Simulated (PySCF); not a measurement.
Choosing a molecule for a target property.

Each SMILES stands for a single optimised conformer of the isolated species, non-relativistic unless stated; the electronic structure was computed with PySCF and density fitting.

Dipoles, sizes and rotational constants follow the conformer. The torsions of the flexible species, by atom-mapped SMILES:
- `[BH2:1][B:2]([NH2:3])[NH2:4]`: H–N3–B2–B1 0°, H–N3–B2–B1 180°, H–N4–B2–B1 180°, H–N4–B2–B1 0°
- `[CH3:1]/[N:2]=[CH:3]/[CH2:4][OH:5]`: N2–C3–C4–O5 0°, H–O5–C4–C3 0°
- `[CH3:1][CH2:2][CH2:3][C:4](=[O:5])[O:6][CH2:7][CH3:8]`: C1–C2–C3–C4 178°, C2–C3–C4–O5 -89°, C3–C4–O6–C7 -178°, C4–O6–C7–C8 -83°

Problem. Wanted: HOMO–LUMO gap below 8.2 eV (CAM-B3LYP/def2-SVPD) and dipole moment below 3 D (CAM-B3LYP/def2-SVPD), at PBE0-D3(BJ)/def2-SVP geometries. Which candidate meets both?
A. `C[SiH2][SiH3]`
B. `[H][Ti]([Cl])([Cl])[Cl]`
C. `C/N=C/CO`
D. `C[C@@H]1[SiH2][C@H]1F`
E. `C/C([SiH3])=C/F`
F. `BB(N)N`

Solution. F. Computed values:
| species | HOMO–LUMO gap | dipole moment |
| --- | --- | --- |
| BB(N)N | 7.93 eV | 1.58 D |
| [H][Ti]([Cl])([Cl])[Cl] | 8.50 eV | 0.01 D |
| C[C@@H]1[SiH2][C@H]1F | 9.16 eV | 2.01 D |
| C/C([SiH3])=C/F | 9.53 eV | 1.84 D |
| C/N=C/CO | 9.98 eV | 3.28 D |
| C[SiH2][SiH3] | 10.27 eV | 0.84 D |

Problem. Wanted: lowest triplet excitation (Tamm–Dancoff) above 6 eV (TDA CAM-B3LYP/def2-SVPD) and static isotropic polarisability below 64 au (CAM-B3LYP/def2-SVPD), at PBE0-D3(BJ)/def2-SVP geometries. Which candidate meets both?
A. `[SiH3][SiH2]C`
B. `CCCC(=O)OCC`
C. `[Si@H]1(C[C@@H]1F)C`
D. `C[C@@H]1[SiH2][C@H]1F`
E. `[H][Ti]([Cl])([Cl])[Cl]`
F. `BB(N)N`
G. `FC1C[SiH2]C1`

Solution. G. Computed values:
| species | lowest triplet excitation (Tamm–Dancoff) | static isotropic polarisability |
| --- | --- | --- |
| [H][Ti]([Cl])([Cl])[Cl] | 3.27 eV | 79.6 au |
| BB(N)N | 3.79 eV | 47.5 au |
| C[C@@H]1[SiH2][C@H]1F | 4.85 eV | 65.4 au |
| [Si@H]1(C[C@@H]1F)C | 5.24 eV | 63.6 au |
| CCCC(=O)OCC | 5.39 eV | 81.2 au |
| [SiH3][SiH2]C | 6.37 eV | 73.3 au |
| FC1C[SiH2]C1 | 6.95 eV | 61.7 au |

Problem. Wanted: vertical ionisation energy between 10 eV and 10.6 eV (ΔSCF CAM-B3LYP/def2-SVPD) and smallest rotational constant below 2.1 GHz (PBE0-D3(BJ)/def2-SVP), at PBE0-D3(BJ)/def2-SVP geometries. Which candidate meets both?
A. `NB(B)N`
B. `C/C([SiH3])=C/F`
C. `FC1C[SiH2]C1`
D. `[C@H]1(C)[C@@H]([SiH2]1)F`
E. `C(C)CC(OCC)=O`
F. `F/C=C/F`

Solution. E. Computed values:
```csv
species,vertical ionisation energy,smallest rotational constant
[C@H]1(C)[C@@H]([SiH2]1)F,9.07 eV,2.237 GHz
NB(B)N,9.37 eV,4.267 GHz
C/C([SiH3])=C/F,9.57 eV,1.982 GHz
C(C)CC(OCC)=O,10.19 eV,0.842 GHz
F/C=C/F,10.40 eV,3.778 GHz
FC1C[SiH2]C1,10.74 eV,2.346 GHz
```

Problem. Wanted: lowest singlet excitation above 7.4 eV (TDDFT CAM-B3LYP/def2-SVPD) and electronic spatial extent ⟨r²⟩ about the centre of nuclear charge below 550 bohr² (CAM-B3LYP/def2-SVPD), at PBE0-D3(BJ)/def2-SVP geometries. Which candidate meets both?
A. `[H][Ti]([Cl])([Cl])[Cl]`
B. `C[Si@@H]1C[C@@H]1F`
C. `C/C([SiH3])=C/F`
D. `CCCC(=O)OCC`
E. `FC1C[SiH2]C1`
F. `C[C@@H]1[SiH2][C@H]1F`
G. `C[SiH2][SiH3]`

Solution. E. Computed values:
```
                species  lowest singlet excitation  electronic spatial extent ⟨r²⟩ about the centre of nuclear charge
[H][Ti]([Cl])([Cl])[Cl]                    3.73 eV                                                          958 bohr²
            CCCC(=O)OCC                    5.89 eV                                                         1462 bohr²
     C[Si@@H]1C[C@@H]1F                    6.15 eV                                                          562 bohr²
  C[C@@H]1[SiH2][C@H]1F                    6.25 eV                                                          579 bohr²
        C/C([SiH3])=C/F                    6.70 eV                                                          624 bohr²
          C[SiH2][SiH3]                    7.14 eV                                                          510 bohr²
           FC1C[SiH2]C1                    7.74 eV                                                          544 bohr²
```

Wall-clock times: PBE0-D3(BJ)/def2-SVP geometry optimisation (6 runs, 6 to 20 atoms), 8 to 67 s each; TDDFT CAM-B3LYP/def2-SVPD (10 runs, 5 to 20 atoms), 10 s to 4.7 min each. They ran on one thread (processor not recorded). Each time covers all that its run computed.
